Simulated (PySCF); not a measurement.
**MgHCl (SMILES [MgH][Cl]): HF/def2-TZVPP (density fitting, max memory mb 1860)**

Aim: the electrostatic solvation energy at fixed shape (IEF-PCM, diethylether) of MgHCl at HF/def2-TZVPP (density fitting, max memory mb 1860), from 2 runs. The job is set up through a Python script.

Program for the calculation: PySCF 2.14.0.

### 1 The molecule

MgHCl: 3 atoms, total charge 0, spin state singlet. As SMILES, `[MgH][Cl]`. The coordinates come from a PBE0-D4/def2-TZVP relaxation.

Bond lengths: Mg1–Cl2 2.187 Å, Mg1–H3 1.686 Å. Angles: Cl2–Mg1–H3 179.9°.

### 2 The energy at HF/def2-TZVPP (density fitting, max memory mb 1860)

File input.xyz:

```xyz
3

Mg    -0.150000    -0.002000    -0.082600
Cl     1.766500    -0.265500     0.937500
H     -1.627500     0.202700    -0.868200
```

File calc.py:

```python
from pyscf import gto, scf

mol = gto.Mole()
mol.atom = 'input.xyz'
mol.charge = 0
mol.basis = 'def2-tzvpp'
mol.max_memory = 1860
mol.verbose = 4
mol.build()

mf = scf.RHF(mol)
mf = mf.density_fit()
mf.kernel()

e_final = mf.e_tot
print('E(%s) = %.9f' % ('HF', e_final))
mf.analyze()
```

The run is started by

```
$ OMP_NUM_THREADS=1 python calc.py
```

The program printed:

```text
PySCF version 2.14.0

[INPUT] num. atoms = 3
[INPUT] num. electrons = 30
[INPUT] charge = 0
[INPUT] spin (= nelec alpha-beta = 2S) = 0
[INPUT] symmetry False subgroup None
[INPUT] Mole.unit = angstrom
[INPUT] Symbol           X                Y                Z      unit          X                Y                Z       unit  Magmom
[INPUT]  1 Mg    -0.150000000000  -0.002000000000  -0.082600000000 AA   -0.283458918685  -0.003779452249  -0.156091377889 Bohr   0.0
[INPUT]  2 Cl     1.766500000000  -0.265500000000   0.937500000000 AA    3.338201199044  -0.501722286072   1.771618241780 Bohr   0.0
[INPUT]  3 H     -1.627500000000   0.202700000000  -0.868200000000 AA   -3.075529267730   0.383047485449  -1.640660221347 Bohr   0.0

nuclear repulsion = 55.4502018556742
number of shells = 32
number of NR pGTOs = 132
number of NR cGTOs = 88
basis = def2-tzvpp
ecp = {}

******** <class 'pyscf.df.df_jk.DFRHF'> ********
method = DFRHF
initial guess = minao
damping factor = 0
level_shift factor = 0
DIIS = <class 'pyscf.scf.diis.CDIIS'>
diis_start_cycle = 1
diis_space = 8
diis_damp = 0
SCF conv_tol = 1e-09
SCF conv_tol_grad = None
SCF max_cycles = 50
direct_scf = False
Set gradient conv threshold to 3.16228e-05
Initial guess from minao.
******** <class 'pyscf.df.df.DF'> ********
auxbasis = def2-tzvpp-jkfit
init E= -659.618967073083
  HOMO = -0.360126891763656  LUMO = -0.0216668610386463  gap/eV = 9.20997
cycle= 1 E= -659.72960955065  delta_E= -0.111  |g|= 0.271  |ddm|= 1.33
[... 22 lines left out ...]
Two-electron Energy =                  311.411614694562047
[... 6 lines left out ...]
MO #3   energy= -10.5162014080724  occ= 2
[... 4 lines left out ...]
MO #8   energy= -2.32483972355068  occ= 2
[... 4 lines left out ...]
MO #13  energy= -0.438904741802811 occ= 2
[... 4 lines left out ...]
MO #18  energy= 0.0605326227747382 occ= 0
[... 4 lines left out ...]
MO #23  energy= 0.218163200638473  occ= 0
[... 4 lines left out ...]
MO #28  energy= 0.446191856223635  occ= 0
[... 4 lines left out ...]
MO #33  energy= 0.667116630755053  occ= 0
[... 4 lines left out ...]
MO #38  energy= 0.738300798698236  occ= 0
[... 4 lines left out ...]
MO #43  energy= 1.08388366166508   occ= 0
[... 4 lines left out ...]
MO #48  energy= 2.07985026967208   occ= 0
[... 4 lines left out ...]
MO #53  energy= 2.17940811814251   occ= 0
[... 4 lines left out ...]
MO #58  energy= 2.44202051665536   occ= 0
[... 4 lines left out ...]
MO #63  energy= 2.63693791072225   occ= 0
[... 4 lines left out ...]
MO #68  energy= 3.62193438712723   occ= 0
[... 4 lines left out ...]
MO #73  energy= 4.61436050972059   occ= 0
[... 4 lines left out ...]
MO #78  energy= 7.01313881267314   occ= 0
[... 4 lines left out ...]
MO #83  energy= 8.74424803492853   occ= 0
[... 4 lines left out ...]
MO #88  energy= 25.6875821757373   occ= 0
[... 55 lines left out ...]
pop of  1 Cl 3dyz         0.00094
pop of  1 Cl 3dz^2        0.00225
pop of  1 Cl 3dxz         0.00556
pop of  1 Cl 3dx2-y2      0.00451
pop of  1 Cl 4dxy         0.00038
pop of  1 Cl 4dyz         0.00011
pop of  1 Cl 4dz^2        0.00027
pop of  1 Cl 4dxz         0.00055
pop of  1 Cl 4dx2-y2      0.00044
pop of  1 Cl 5dxy         0.00026
pop of  1 Cl 5dyz         0.00008
pop of  1 Cl 5dz^2        0.00018
pop of  1 Cl 5dxz         0.00038
pop of  1 Cl 5dx2-y2      0.00031
pop of  1 Cl 4f-3         0.00011
pop of  1 Cl 4f-2         0.00009
pop of  1 Cl 4f-1         0.00000
pop of  1 Cl 4f+0         0.00008
pop of  1 Cl 4f+1         0.00015
pop of  1 Cl 4f+2         0.00020
pop of  1 Cl 4f+3         0.00014
pop of  2 H 1s            1.48313
pop of  2 H 2s            0.01361
pop of  2 H 3s            0.00691
pop of  2 H 2px           0.00799
pop of  2 H 2py           0.00017
pop of  2 H 2pz           0.00227
pop of  2 H 3px           0.00021
pop of  2 H 3py           0.00001
pop of  2 H 3pz           0.00006
pop of  2 H 3dxy          0.00001
pop of  2 H 3dyz          0.00000
pop of  2 H 3dz^2         0.00001
pop of  2 H 3dxz          0.00009
pop of  2 H 3dx2-y2       0.00008
 ** Mulliken atomic charges  **
charge of    0Mg =      1.31969
charge of    1Cl =     -0.80515
charge of    2H =     -0.51455
Dipole moment(X, Y, Z, Debye): -1.38381,  0.18624, -0.73871
```

It took 0.97 s on 1 thread of Intel Xeon Platinum 8488C (Sapphire Rapids), shared host; peak memory 0.13 GiB.

### 3 A single-point energy at HF/def2-TZVPP (density fitting, IEF-PCM diethylether, max memory mb 1860)

File mol.xyz:

```xyz
3

Mg    -0.150000    -0.002000    -0.082600
Cl     1.766500    -0.265500     0.937500
H     -1.627500     0.202700    -0.868200
```

File job.py:

```python
from pyscf import gto, scf, solvent

mol = gto.M(
    atom='mol.xyz',
    basis='def2-tzvpp',
    spin=0,
    max_memory=1860,
    charge=0,
    verbose=4,
)

mf = scf.RHF(mol)
mf = mf.density_fit()
mf = mf.PCM()
mf.with_solvent.method = 'IEF-PCM'
mf.with_solvent.eps = 4.24  # diethylether
mf.kernel()

energy = mf.e_tot
print(f'total energy: {energy:.8f} hartree')
mf.analyze()
```

The run is started by

```
$ OMP_NUM_THREADS=1 python job.py
```

The program printed:

```text
PySCF version 2.14.0

[INPUT] num. atoms = 3
[INPUT] num. electrons = 30
[INPUT] charge = 0
[INPUT] spin (= nelec alpha-beta = 2S) = 0
[INPUT] symmetry False subgroup None
[INPUT] Mole.unit = angstrom
[INPUT] Symbol           X                Y                Z      unit          X                Y                Z       unit  Magmom
[INPUT]  1 Mg    -0.150000000000  -0.002000000000  -0.082600000000 AA   -0.283458918685  -0.003779452249  -0.156091377889 Bohr   0.0
[INPUT]  2 Cl     1.766500000000  -0.265500000000   0.937500000000 AA    3.338201199044  -0.501722286072   1.771618241780 Bohr   0.0
[INPUT]  3 H     -1.627500000000   0.202700000000  -0.868200000000 AA   -3.075529267730   0.383047485449  -1.640660221347 Bohr   0.0

nuclear repulsion = 55.4502018556742
number of shells = 32
number of NR pGTOs = 132
number of NR cGTOs = 88
basis = def2-tzvpp
ecp = {}

******** <class 'pyscf.solvent._attach_solvent.PCMDFRHF'> ********
method = PCMDFRHF
initial guess = minao
damping factor = 0
level_shift factor = 0
DIIS = <class 'pyscf.scf.diis.CDIIS'>
diis_start_cycle = 1
diis_space = 8
diis_damp = 0
SCF conv_tol = 1e-09
SCF conv_tol_grad = None
SCF max_cycles = 50
direct_scf = False
******** <class 'pyscf.solvent.pcm.PCM'> (In testing) ********

WARN: PCM is an experimental feature. It is still in testing.
Features and APIs may be changed in the future.

lebedev_order = 29 (302 grids per sphere)
eps = 4.24
[... 10 lines left out ...]
Solvent Energy = -0.0191139523198257
[... 19 lines left out ...]
Solvent Energy = -0.0201621691802015
[... 17 lines left out ...]
converged SCF energy = -659.785767377275
[... 5 lines left out ...]
Two-electron Energy =                  311.247153014327182
[... 6 lines left out ...]
MO #3   energy= -10.5132472211136  occ= 2
[... 4 lines left out ...]
MO #8   energy= -2.31077125613823  occ= 2
[... 4 lines left out ...]
MO #13  energy= -0.439172475446244 occ= 2
[... 4 lines left out ...]
MO #18  energy= 0.0861490649434319 occ= 0
[... 4 lines left out ...]
MO #23  energy= 0.231640199974686  occ= 0
[... 4 lines left out ...]
MO #28  energy= 0.450024211324095  occ= 0
[... 4 lines left out ...]
MO #33  energy= 0.667064852260061  occ= 0
[... 4 lines left out ...]
MO #38  energy= 0.76109286992459   occ= 0
[... 4 lines left out ...]
MO #43  energy= 1.09162293123116   occ= 0
[... 4 lines left out ...]
MO #48  energy= 2.09809283557036   occ= 0
[... 4 lines left out ...]
MO #53  energy= 2.18130927237223   occ= 0
[... 4 lines left out ...]
MO #58  energy= 2.4417936703824    occ= 0
[... 4 lines left out ...]
MO #63  energy= 2.63650316768481   occ= 0
[... 4 lines left out ...]
MO #68  energy= 3.63315878484707   occ= 0
[... 4 lines left out ...]
MO #73  energy= 4.62629013626017   occ= 0
[... 4 lines left out ...]
MO #78  energy= 7.02675753467997   occ= 0
[... 4 lines left out ...]
MO #83  energy= 8.74672398954456   occ= 0
[... 4 lines left out ...]
MO #88  energy= 25.6900710432301   occ= 0
[... 55 lines left out ...]
pop of  1 Cl 3dyz         0.00066
pop of  1 Cl 3dz^2        0.00161
pop of  1 Cl 3dxz         0.00465
pop of  1 Cl 3dx2-y2      0.00381
pop of  1 Cl 4dxy         0.00026
pop of  1 Cl 4dyz         0.00008
pop of  1 Cl 4dz^2        0.00018
pop of  1 Cl 4dxz         0.00043
pop of  1 Cl 4dx2-y2      0.00035
pop of  1 Cl 5dxy         0.00018
pop of  1 Cl 5dyz         0.00005
pop of  1 Cl 5dz^2        0.00013
pop of  1 Cl 5dxz         0.00031
pop of  1 Cl 5dx2-y2      0.00025
pop of  1 Cl 4f-3         0.00010
pop of  1 Cl 4f-2         0.00008
pop of  1 Cl 4f-1         0.00000
pop of  1 Cl 4f+0         0.00008
pop of  1 Cl 4f+1         0.00013
pop of  1 Cl 4f+2         0.00019
pop of  1 Cl 4f+3         0.00013
pop of  2 H 1s            1.53454
pop of  2 H 2s            0.01563
pop of  2 H 3s            0.00792
pop of  2 H 2px           0.00626
pop of  2 H 2py           0.00013
pop of  2 H 2pz           0.00178
pop of  2 H 3px           0.00013
pop of  2 H 3py           0.00000
pop of  2 H 3pz           0.00004
pop of  2 H 3dxy          0.00001
pop of  2 H 3dyz          0.00000
pop of  2 H 3dz^2         0.00001
pop of  2 H 3dxz          0.00009
pop of  2 H 3dx2-y2       0.00007
 ** Mulliken atomic charges  **
charge of    0Mg =      1.39338
charge of    1Cl =     -0.82678
charge of    2H =     -0.56660
Dipole moment(X, Y, Z, Debye): -1.48525,  0.19932, -0.79366
```

Run time: 4.8 s. Hardware: 1 thread of Intel Xeon Platinum 8488C (Sapphire Rapids), shared host; peak memory 0.21 GiB.

### 4 Summary of results

At HF/def2-TZVPP (density fitting, max memory mb 1860):

```
                                         quantity          value
                          gas phase: total energy  -659.76804 Eh
                         gas phase: dipole moment         1.58 D
                           gas phase: HOMO energy      -11.21 eV
                           gas phase: LUMO energy        1.25 eV
                         gas phase: HOMO–LUMO gap       12.47 eV
              IEF-PCM, diethylether: total energy  -659.78577 Eh
             IEF-PCM, diethylether: dipole moment         1.70 D
               IEF-PCM, diethylether: HOMO energy      -11.00 eV
               IEF-PCM, diethylether: LUMO energy        1.80 eV
             IEF-PCM, diethylether: HOMO–LUMO gap       12.79 eV
IEF-PCM, diethylether: solvent term in the energy   -53.0 kJ/mol
 energy change from gas to solvent at fixed shape      -0.483 eV
```

In words: The solvent model (IEF-PCM, diethylether) lowers the energy by 0.48 eV (−11.1 kcal/mol) at the same shape. It holds the electrostatic part alone, without cavity or dispersion terms. 
